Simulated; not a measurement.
Ideal-gas functions of `O=C(F)C(=O)F` at 298.15 K and 1 bar, from a frequency run at PBE0-D4/def2-TZVP.

Molar mass 94.02 g/mol, point group C2h (symmetry number 2), electronic degeneracy 1, moments of inertia 84.184, 141.364, 225.547 u Å². Harmonic wavenumbers (cm⁻¹, unscaled): 42, 250, 421, 455, 532, 689, 828, 831, 1156, 1307, 1945, 1950.

Use S(trans) = R[1.5 ln M + 2.5 ln T − 1.1517]; rotational temperatures θ = 24.2544 K / I; S(rot) = R[ln(√π/σ · √(T³/θAθBθC)) + 1.5]; for each mode x = 1.438777 ν̃/T, S = R[x/(eˣ − 1) − ln(1 − e⁻ˣ)] and H = RT x/(eˣ − 1); 1 cm⁻¹ = 0.0119627 kJ/mol; R = 8.31446 J/(mol·K).

Question: By hand: the entropy, in J/(mol·K).

Answer: Translation 165.5. Rotation: θ = 0.2881, 0.1716, 0.1075 K, giving 104.3. Vibration, mode by mode: 21.60, 7.24, 3.72, 3.27, 2.44, 1.34, 0.78, 0.77, 0.21, 0.11, 0.01, 0.01, in all 41.5. Electronic 0.0. Sum 311.3 J/(mol·K).

Question: By hand: H − E and G − E in kJ/mol, counted from the electronic energy.

Answer: Zero-point energy ½ × 10406 × 0.0119627 = 62.2; thermal vibration 6.2; translation, rotation and pV give 4 RT = 9.9. H − E = 78.3 kJ/mol, and G − E = 78.3 − 298.15 × 311.3/1000 = -14.5 kJ/mol.

Vibration gives 13 % of the entropy, 21.6 J/(mol·K) of it from the mode under 150 cm⁻¹: soft modes count most, and the harmonic formula is weakest for them. The sum counts one conformer and one mirror image; others add a mixing term.

Wall times of runs on this molecule (6 atoms): PBE0-D4/def2-TZVP relaxation, 15 s; PBE0-D4/def2-TZVP vibrational analysis, 36 s. They ran on one NVIDIA H100 GPU, with 2 threads of AMD EPYC 7R13. The hosts and some GPUs were shared, and the program was a development build.
